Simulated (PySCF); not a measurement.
PySCF input (M06-L/def2-TZVPD):

```python
from pyscf import gto, scf, dft

mol = gto.M(
    atom='''
    Mg    0.00000000    0.00000000    0.00000000
    ''',
    basis='def2-tzvpd',
    charge=0,
    spin=0,
    verbose=4,
)

mf = dft.RKS(mol, xc='m06l').density_fit(auxbasis='def2-universal-jkfit')
mf.grids.level = 4
mf.conv_tol = 1e-9
mf.max_cycle = 100
mf.max_memory = 1500
mf.kernel()
if not mf.converged:
    mf = mf.newton()
    mf.kernel(mf.make_rdm1())
mf.analyze()
```

End of the output:

```
Extra cycle  E= -200.053002996089  delta_E= -1.71e-13  |g|= 4.34e-07  |ddm|= 5.84e-07
converged SCF energy = -200.053002996089
**** SCF Summaries ****
Total Energy =                        -200.053002996089276
Nuclear Repulsion Energy =               0.000000000000000
One-electron Energy =                 -279.564305657011118
Two-electron Energy =                   79.511302660921842
Two-electron Coulomb Energy =           95.943746930731962
DFT Exchange-Correlation Energy =      -16.432444269810112
HOMO-LUMO gap [eV] =                     3.817824222865906
**** MO energy ****
MO #1   energy= -46.5513277894878  occ= 2
MO #2   energy= -3.0603600217629   occ= 2
MO #3   energy= -1.76147276975785  occ= 2
MO #4   energy= -1.76147276975784  occ= 2
MO #5   energy= -1.76147276975783  occ= 2
MO #6   energy= -0.171091958214967 occ= 2
MO #7   energy= -0.0307895046736491 occ= 0
MO #8   energy= -0.0307895046736397 occ= 0
MO #9   energy= -0.0307895046736386 occ= 0
MO #10  energy= 0.0559456919505654 occ= 0
MO #11  energy= 0.0559456919505674 occ= 0
MO #12  energy= 0.0559456919505769 occ= 0
MO #13  energy= 0.10124428553696   occ= 0
MO #14  energy= 0.118184601743107  occ= 0
MO #15  energy= 0.11818460174311   occ= 0
MO #16  energy= 0.118184601743113  occ= 0
MO #17  energy= 0.118184601743118  occ= 0
MO #18  energy= 0.118184601743118  occ= 0
MO #19  energy= 0.354076104440638  occ= 0
MO #20  energy= 0.354076104440675  occ= 0
MO #21  energy= 0.354076104440683  occ= 0
MO #22  energy= 0.618085758676147  occ= 0
MO #23  energy= 0.618085758676153  occ= 0
MO #24  energy= 0.618085758676155  occ= 0
MO #25  energy= 0.618085758676159  occ= 0
MO #26  energy= 0.618085758676162  occ= 0
MO #27  energy= 1.88106020320351   occ= 0
MO #28  energy= 1.88106020320354   occ= 0
MO #29  energy= 1.88106020320355   occ= 0
MO #30  energy= 4.3851770863303    occ= 0
MO #31  energy= 6.4559749188293    occ= 0
MO #32  energy= 6.4559749188293    occ= 0
MO #33  energy= 6.4559749188293    occ= 0
MO #34  energy= 6.4559749188293    occ= 0
MO #35  energy= 6.4559749188293    occ= 0
 ** Mulliken pop on meta-lowdin orthogonal AOs  **
 ** Mulliken pop  **
pop of  0 Mg 1s           1.99999
pop of  0 Mg 2s           1.99996
pop of  0 Mg 3s           1.99878
pop of  0 Mg 4s           0.00119
pop of  0 Mg 5s           0.00008
pop of  0 Mg 2px          1.99966
pop of  0 Mg 2py          1.99966
pop of  0 Mg 2pz          1.99966
pop of  0 Mg 3px          0.00017
pop of  0 Mg 3py          0.00017
pop of  0 Mg 3pz          0.00017
pop of  0 Mg 4px          0.00004
pop of  0 Mg 4py          0.00004
pop of  0 Mg 4pz          0.00004
pop of  0 Mg 5px          0.00010
pop of  0 Mg 5py          0.00010
pop of  0 Mg 5pz          0.00010
pop of  0 Mg 6px          0.00003
pop of  0 Mg 6py          0.00003
pop of  0 Mg 6pz          0.00003
pop of  0 Mg 3dxy         0.00000
pop of  0 Mg 3dyz         0.00000
pop of  0 Mg 3dz^2        0.00000
pop of  0 Mg 3dxz         0.00000
pop of  0 Mg 3dx2-y2      0.00000
pop of  0 Mg 4dxy         0.00000
pop of  0 Mg 4dyz         0.00000
pop of  0 Mg 4dz^2        0.00000
pop of  0 Mg 4dxz         0.00000
pop of  0 Mg 4dx2-y2      0.00000
pop of  0 Mg 5dxy         0.00000
pop of  0 Mg 5dyz         0.00000
pop of  0 Mg 5dz^2        0.00000
pop of  0 Mg 5dxz         0.00000
pop of  0 Mg 5dx2-y2      0.00000
 ** Mulliken atomic charges  **
charge of    0Mg =     -0.00000
Dipole moment(X, Y, Z, Debye):  0.00000,  0.00000, -0.00000
```
